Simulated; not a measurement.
Born–Oppenheimer molecular dynamics of BH6N2 (9 atoms, charge 0, multiplicity 2). It starts at the highest image of a converged band, a first-order saddle point between two minima.

Theory: UKS PBE/6-31G* in the program.

- ensemble: NVE (velocity Verlet)
- time step: 0.5 fs
- steps asked: 200
- starting velocities drawn for: 300 K
- seed: 5537

Frames 0.5 fs apart, positions in Å.

Velocities at 10 fs (Å/ps):

```
B 2.87 -2.96 -1.30
H 6.48 -4.51 32.00
N -1.82 0.73 0.39
H -0.65 -13.74 1.96
H 5.97 10.31 3.85
N -3.07 1.63 -3.22
H 7.06 -10.46 -3.90
H -1.67 11.84 -3.87
H 19.98 5.38 23.18
```

```xyz
9
Properties=species:S:1:pos:R:3 time_fs=10 energy_less_start_eV=0.099 T=191
B -0.015 -0.015 -0.183
H 0.119 -0.485 1.647
N 1.290 0.076 -0.741
H 2.209 -0.216 -0.421
H 1.320 0.494 -1.673
N -1.290 0.236 -0.746
H -2.150 -0.019 -0.283
H -1.437 0.617 -1.687
H 0.162 -0.648 2.460
9
Properties=species:S:1:pos:R:3 time_fs=10.5 energy_less_start_eV=0.092 T=199
B -0.013 -0.017 -0.183
H 0.122 -0.488 1.664
N 1.289 0.076 -0.741
H 2.208 -0.223 -0.420
H 1.324 0.499 -1.672
N -1.292 0.237 -0.747
H -2.147 -0.024 -0.284
H -1.438 0.623 -1.689
H 0.172 -0.645 2.471
9
Properties=species:S:1:pos:R:3 time_fs=11 energy_less_start_eV=0.084 T=208
B -0.012 -0.018 -0.184
H 0.125 -0.491 1.682
N 1.288 0.076 -0.741
H 2.207 -0.230 -0.417
H 1.328 0.504 -1.671
N -1.293 0.238 -0.749
H -2.144 -0.029 -0.286
H -1.439 0.629 -1.691
H 0.182 -0.643 2.481
9
Properties=species:S:1:pos:R:3 time_fs=11.5 energy_less_start_eV=0.074 T=218
B -0.010 -0.020 -0.184
H 0.128 -0.493 1.701
N 1.287 0.077 -0.741
H 2.204 -0.236 -0.414
H 1.333 0.509 -1.670
N -1.294 0.239 -0.751
H -2.142 -0.035 -0.286
H -1.440 0.634 -1.692
H 0.192 -0.640 2.491
9
Properties=species:S:1:pos:R:3 time_fs=12 energy_less_start_eV=0.064 T=229
B -0.009 -0.022 -0.185
H 0.130 -0.496 1.721
N 1.286 0.078 -0.741
H 2.199 -0.242 -0.411
H 1.339 0.513 -1.669
N -1.295 0.240 -0.752
H -2.141 -0.040 -0.286
H -1.442 0.639 -1.692
H 0.202 -0.636 2.500
9
Properties=species:S:1:pos:R:3 time_fs=12.5 energy_less_start_eV=0.055 T=239
B -0.007 -0.024 -0.185
H 0.133 -0.500 1.741
N 1.284 0.079 -0.742
H 2.194 -0.248 -0.406
H 1.346 0.518 -1.669
N -1.296 0.241 -0.754
H -2.141 -0.045 -0.285
H -1.443 0.643 -1.692
H 0.213 -0.633 2.510
9
Properties=species:S:1:pos:R:3 time_fs=13 energy_less_start_eV=0.047 T=248
B -0.006 -0.027 -0.186
H 0.136 -0.503 1.761
N 1.283 0.079 -0.742
H 2.187 -0.254 -0.402
H 1.354 0.522 -1.669
N -1.296 0.242 -0.756
H -2.142 -0.050 -0.284
H -1.445 0.647 -1.692
H 0.223 -0.631 2.520
9
Properties=species:S:1:pos:R:3 time_fs=13.5 energy_less_start_eV=0.039 T=257
B -0.005 -0.029 -0.186
H 0.138 -0.506 1.780
N 1.281 0.080 -0.743
H 2.178 -0.260 -0.396
H 1.363 0.526 -1.668
N -1.296 0.243 -0.758
H -2.142 -0.055 -0.283
H -1.447 0.651 -1.690
H 0.234 -0.628 2.531
9
Properties=species:S:1:pos:R:3 time_fs=14 energy_less_start_eV=0.032 T=265
B -0.004 -0.032 -0.186
H 0.140 -0.509 1.799
N 1.280 0.081 -0.743
H 2.169 -0.265 -0.390
H 1.371 0.529 -1.667
N -1.296 0.244 -0.760
H -2.143 -0.059 -0.282
H -1.449 0.654 -1.689
H 0.245 -0.625 2.544
9
Properties=species:S:1:pos:R:3 time_fs=14.5 energy_less_start_eV=0.023 T=274
B -0.003 -0.034 -0.187
H 0.142 -0.512 1.816
N 1.278 0.083 -0.744
H 2.159 -0.270 -0.384
H 1.381 0.532 -1.667
N -1.296 0.245 -0.762
H -2.144 -0.063 -0.282
H -1.451 0.657 -1.687
H 0.256 -0.624 2.559
9
Properties=species:S:1:pos:R:3 time_fs=15 energy_less_start_eV=0.014 T=285
B -0.002 -0.037 -0.187
H 0.144 -0.514 1.832
N 1.277 0.084 -0.745
H 2.149 -0.275 -0.377
H 1.391 0.534 -1.665
N -1.296 0.247 -0.764
H -2.144 -0.067 -0.281
H -1.453 0.660 -1.685
H 0.267 -0.622 2.576
9
Properties=species:S:1:pos:R:3 time_fs=15.5 energy_less_start_eV=0.003 T=297
B -0.002 -0.040 -0.188
H 0.146 -0.516 1.847
N 1.275 0.085 -0.746
H 2.139 -0.280 -0.369
H 1.401 0.536 -1.663
N -1.295 0.248 -0.765
H -2.143 -0.069 -0.282
H -1.456 0.663 -1.683
H 0.279 -0.620 2.594
```

Of the whole run (100 fs, mean temperature of the second half 282 K): The conserved energy stayed within 0.057 meV per atom of its start (net change 0.056 meV per atom), so the integration is sound. A run of 0.1 ps of so small a system gives no equilibrium averages.

Time of the run: 5.7 min on 1 thread of Arm Neoverse V2, on a shared host, peak memory 0.12 GiB.
